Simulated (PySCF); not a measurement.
# Structure elucidation problem

The spectra below were simulated for a compound C₄H₁₁N.

¹H NMR (400 MHz, computed): δ 1.14 (s, 9H), 0.62 (br s, 2H).

¹³C{¹H} NMR (computed): δ 49.0, 34.4 (3C).

PySCF 2.14.0 with density-fitted response routines calculation with NMR shieldings at PBE0/pcSseg-1/GIAO and structure optimised with GFN2-xTB; non-relativistic, fast rotation and ring inversion assumed for equivalent nuclei, one conformer, in vacuum.

Chemical shifts δ = σref − σ; ¹H (σ = 31.72 ppm), ¹³C (σ = 186.93 ppm) against TMS, all at this level.

What is the structure?

## Answers


1. The formula gives 0 degrees of unsaturation.
2. 2 carbon signals for 4 carbons: some carbons are equivalent by symmetry or fast rotation.
3. Carbon types of the structure: 1 × C, 3 × CH3, leaving 2 H on heteroatoms.
4. δC 49.0: fully substituted sp3 carbon bonded to N; pulled downfield by the heteroatom.
5. δC 34.4: methyl carbon; a saturated carbon with 1 carbon neighbour and no heteroatom attached.
6. δH 1.14: hydrogen on a methyl carbon.
7. δH 0.62: hydrogen on an amine nitrogen; labile proton, position sensitive to the medium.

These data were computed for `NC(C)(C)C`.

The data come from this structure; uniqueness wasn't tested.

Exchangeable OH/NH protons stand at their gas-phase positions; hydrogen bonding in a real sample shifts them, mostly to higher δ. Shifts are as computed. Against solution values, carbons near 30 ppm lie about +3 ppm off and those near 130 ppm about +5 ppm. Of 246 compounds with measured shifts, 49 miss one by over three times the rms of a fit or turn the order of signals round; such compounds aren't used in these exercises.

Cost: the PBE0/pcSseg-1 NMR shielding run behind this (16 atoms in its input) took 9.5 s on one thread (processor not recorded).
